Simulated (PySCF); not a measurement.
# C5H7F: a tour of settings, part 2 of 2

PySCF 2.14.0. Atoms count from 0. Earlier steps stand in the parts before.

## (6) Spin-spin couplings: OPBE/aug-cc-pVDZ

The job: settings as JSON, then the geometry in Å.

```
{"job": {"kind": "j", "xc": "OPBE", "basis": "aug-cc-pVDZ", "scf": {"conv": 1e-07}}, "charge": 0, "multiplicity": 1}
C     -1.572834    -0.325393    -0.248948
C     -0.328870     0.123539     0.498025
C      0.786541    -0.898176     0.603792
C      1.617426    -0.137755    -0.093202
F      2.890699    -0.267557    -0.485442
C      0.672197     0.998777    -0.315959
H     -2.117825    -1.061138     0.337956
H     -2.229875     0.521129    -0.436239
H     -1.302272    -0.776493    -1.200719
H     -0.603703     0.569944     1.455837
H      0.842311    -1.862054     1.069437
H      0.956396     1.941422     0.148611
H      0.385422     1.174241    -1.350875
```

With the program's defaults for keys left out, this is: OPBE/aug-cc-pVDZ indirect spin-spin coupling, non-relativistic, gas phase.

What it wrote:

```text
final grid: 105248 points
cycle   1  E = -294.3721567003  dE =  6.757e-01  |g| = 5.639e-01  |ddm| = 9.282e+00
cycle   2  E = -294.2534309468  dE =  1.187e-01  |g| = 8.903e-01  |ddm| = 3.200e+00
cycle   3  E = -294.4402926388  dE = -1.869e-01  |g| = 1.996e-01  |ddm| = 2.006e+00
cycle   4  E = -294.4508302758  dE = -1.054e-02  |g| = 4.717e-02  |ddm| = 4.724e-01
cycle   5  E = -294.4512698872  dE = -4.396e-04  |g| = 1.826e-02  |ddm| = 1.365e-01
cycle   6  E = -294.4513384443  dE = -6.856e-05  |g| = 5.054e-03  |ddm| = 4.804e-02
cycle   7  E = -294.4513432326  dE = -4.788e-06  |g| = 1.819e-03  |ddm| = 1.323e-02
cycle   8  E = -294.4513439589  dE = -7.263e-07  |g| = 4.188e-04  |ddm| = 5.160e-03
cycle   9  E = -294.4513439965  dE = -3.760e-08  |g| = 1.488e-04  |ddm| = 1.299e-03
converged SCF energy = -294.4513439965

Indirect spin-spin couplings (Hz)
  i      j    bonds     total        FC       PSO       DSO        SD
  0 C    1 C    1     67.280    67.543    -0.480     0.217         -
  0 C    2 C    2     -3.551    -3.394    -0.166     0.009         -
  0 C    3 C    3      7.579     7.475     0.139    -0.034         -
  0 C    4 F    4      5.703     5.923     0.281    -0.260    -0.241
  0 C    5 C    2     -3.836    -3.727    -0.114     0.005         -
  0 C    6 H    1    133.199   131.605     0.923     0.671         -
  0 C    7 H    1    132.056   130.459     0.924     0.673         -
  0 C    8 H    1    136.172   134.640     0.819     0.713         -
  0 C    9 H    2     -1.605    -1.502     0.074    -0.176         -
  0 C   10 H    3      0.507     0.563     0.108    -0.164         -
  0 C   11 H    3      0.245     0.373     0.213    -0.340         -
  0 C   12 H    3      1.133     1.084    -0.067     0.116         -
  1 C    2 C    1     72.836    73.270    -0.687     0.254         -
  1 C    3 C    2     -5.796    -6.103     0.217     0.090         -
  1 C    4 F    3     19.580    23.586    -4.224    -0.385     0.602
  1 C    5 C    1     71.347    70.618     0.484     0.245         -
  1 C    6 H    2     -5.261    -5.239     0.063    -0.086         -
  1 C    7 H    2     -5.018    -4.980     0.049    -0.087         -
  1 C    8 H    2     -5.766    -5.754     0.062    -0.074         -
  1 C    9 H    1    140.715   139.365     0.271     1.080         -
  1 C   10 H    2      2.885     3.060     0.185    -0.361         -
  1 C   11 H    2     -5.611    -5.757     0.273    -0.127         -
  1 C   12 H    2     -5.907    -6.132     0.334    -0.109         -
  2 C    3 C    1    140.967   147.321    -6.647     0.294         -
  2 C    4 F    2     -4.228    15.787   -26.151    -0.326     6.461
  2 C    5 C    2     -1.685    -1.667    -0.033     0.015         -
  2 C    6 H    3      1.808     1.833    -0.034     0.009         -
  2 C    7 H    3      7.657     7.853     0.219    -0.415         -
  2 C    8 H    3      1.078     1.043    -0.067     0.103         -
  2 C    9 H    2     -6.367    -6.372     0.119    -0.115         -
  2 C   10 H    1    202.909   202.144    -0.183     0.947         -
  2 C   11 H    3      7.149     7.397     0.183    -0.431         -
  2 C   12 H    3      5.814     6.058     0.181    -0.425         -
  3 C    4 F    1   -338.644  -322.795   -15.779     0.957    -1.026
  3 C    5 C    1     82.446    83.290    -1.139     0.295         -
  3 C    6 H    4     -0.594    -0.502     0.196    -0.288         -
  3 C    8 H    4     -0.202    -0.226    -0.051     0.074         -
  3 C    9 H    3      9.562     9.748     0.096    -0.282         -
  3 C   10 H    2     -3.412    -2.230    -0.702    -0.479         -
  3 C   11 H    2    -11.026   -11.065     0.081    -0.041         -
  3 C   12 H    2    -10.993   -11.015     0.051    -0.029         -
  4 F    5 C    2     16.028    16.062    -2.112    -0.197     2.275
  4 F    6 H    5      0.477     0.993     0.739    -1.080    -0.175
  4 F    7 H    5      1.136     1.634     0.704    -1.101    -0.101
  4 F    8 H    5      1.039     1.199     0.076    -0.520     0.284
  4 F    9 H    4     11.746    13.969    -0.574    -1.499    -0.150
  4 F   10 H    3    -11.254    -4.673    -5.001    -1.049    -0.531
  4 F   11 H    3     -5.073    -5.768     1.245    -0.801     0.250
  4 F   12 H    3     -5.214    -5.765     1.097    -0.802     0.255
  5 C    6 H    3      8.045     8.188     0.271    -0.415         -
  5 C    7 H    3      1.940     1.944     0.005    -0.008         -
  5 C    8 H    3      1.498     1.480    -0.051     0.069         -
  5 C    9 H    2     -4.638    -4.739     0.218    -0.117         -
  5 C   10 H    3     10.804    11.075     0.348    -0.619         -
  5 C   11 H    1    129.324   127.920     0.472     0.933         -
  5 C   12 H    1    128.370   126.977     0.431     0.962         -
  6 H    7 H    2    -14.099   -13.621     2.180    -2.657         -
  6 H    8 H    2    -14.521   -14.061     2.084    -2.544         -
  6 H    9 H    3      2.268     2.322     0.366    -0.420         -
  6 H   12 H    4     -0.406     0.014     1.130    -1.551         -
  7 H    8 H    2    -14.191   -13.715     2.096    -2.572         -
  7 H    9 H    3      2.238     2.298     0.371    -0.431         -
  7 H   10 H    4     -0.849    -0.357     1.209    -1.701         -
  7 H   11 H    4      0.313     0.486     0.446    -0.619         -
  7 H   12 H    4      0.152    -0.013    -0.347     0.512         -
  8 H    9 H    3      8.751     9.607     1.954    -2.810         -
  8 H   10 H    4     -0.188    -0.049     0.385    -0.524         -
  8 H   11 H    4     -0.582    -0.159     1.130    -1.553         -
  9 H   10 H    3      0.786     1.145     0.913    -1.272         -
  9 H   11 H    3      2.256     2.083    -0.069     0.242         -
  9 H   12 H    3     -0.096     0.548     1.579    -2.222         -
 10 H   11 H    4     -1.632    -0.950     1.482    -2.165         -
 10 H   12 H    4     -1.684    -1.000     1.490    -2.174         -
 11 H   12 H    2    -13.000   -12.606     1.879    -2.273         -
```

Wall time 21 s (1 thread of Arm Neoverse V2, shared host); peak memory 0.62 GiB.

The basis is not made for couplings: without tight functions at the nuclei these values are rough.

Key values: J(C3,F4) -338.6 Hz, J(C2,H10) 202.9 Hz, J(C2,C3) 141.0 Hz (means over like pairs).

## (7) Side by side: electronic excitations

Excitations and ground-state properties, with basis size and wall time:

```
                            run  lowest singlet (eV)  brightest (eV)      f  gap (eV)  α (Å³)  μ (D)  functions  time
                 BP86/def2-SVPD                 6.42            7.03  0.079      5.53    8.88   1.66        179  28 s
wB97X-D/Sadlej pVTZ in methanol                 6.51            6.87  0.140     10.05   11.59   2.21        207  25 s
                  PBE/def2-SVPD                 6.16            6.16  0.021      5.50    8.85   1.66        179  23 s
```

## (8) Comparing the runs: spin-spin couplings

Couplings (Hz), each a mean over the pairs like the one named, with basis size and wall time:

```
             run   C3–F4  C2–H10  C1–H9  C5–H12  C5–H11  C0–H6  C2–C3  functions  time
 LC-wPBE/cc-pVDZ  -259.2   160.0  142.5   145.9   144.7  125.4   92.8        119  17 s
OPBE/aug-cc-pVDZ  -338.6   202.9  140.7   128.4   129.3  133.8  141.0        201  21 s
```

## (9) Outcome

What follows sums up all 2 parts.

```
                                                                  quantity                        value
                                           lowest singlet (BP86/def2-SVPD)  6.42 eV (193 nm), f = 0.022
                                  brightest single state of those computed  state 3, 7.03 eV, f = 0.079
potential on the surface of density 0.002 e/bohr³, 1st and 99th percentile           -0.75 V and 0.77 V
                           largest coupling of the table (LC-wPBE/cc-pVDZ)     ¹J(C,F) C3–F4, -259.2 Hz
                                               range of the lowest singlet              6.16 to 6.51 eV
                                   range of J(C3,F4), mean over like pairs          -338.6 to -259.2 Hz
```

**Reading.** Single values in the summary come from the first sound run of each kind (BP86/def2-SVPD; LC-wPBE/cc-pVDZ), which need not be the best level. The first singlet state (HOMO→LUMO+1 0.90, HOMO→LUMO 0.09) lies at 6.42 eV and is weak; of the 3 states computed, the strongest absorption comes from state 3 at 7.03 eV (the last computed, so partners may be missing). At BP86/def2-SVPD, states above −ε(HOMO) (6.08 eV) lie where TDDFT describes them poorly and they hang on the basis; all those computed, the lowest too, are among them. At BP86/def2-SVPD, counted by nearest atom on the grid, the HOMO lies on C2 38 %; C3 29 %, the LUMO on C3 35 %; C2 27 %. Of the pairs tabulated at LC-wPBE/cc-pVDZ, C3–F4 couples most strongly (-259.2 Hz; Fermi contact -242.2 Hz). Couplings across rotatable bonds belong to this one conformer; where others are populated, the observed values are averages. The lowest singlet runs from 6.16 eV (PBE/def2-SVPD) to 6.51 eV (wB97X-D/Sadlej pVTZ in methanol), while the orbital gap spans 5.50 to 10.05 eV. Some runs use the Tamm-Dancoff approximation and others full TDDFT, which shifts states apart from functional and basis. The lowest state need not be the same one in every run. The runs solved for a few states only, so the brightest column depends on that window. The coupling C3–F4, as a mean over pairs of its kind, runs from -338.6 Hz (OPBE/aug-cc-pVDZ) to -259.2 Hz (LC-wPBE/cc-pVDZ). Couplings from bases without tight functions are rough.
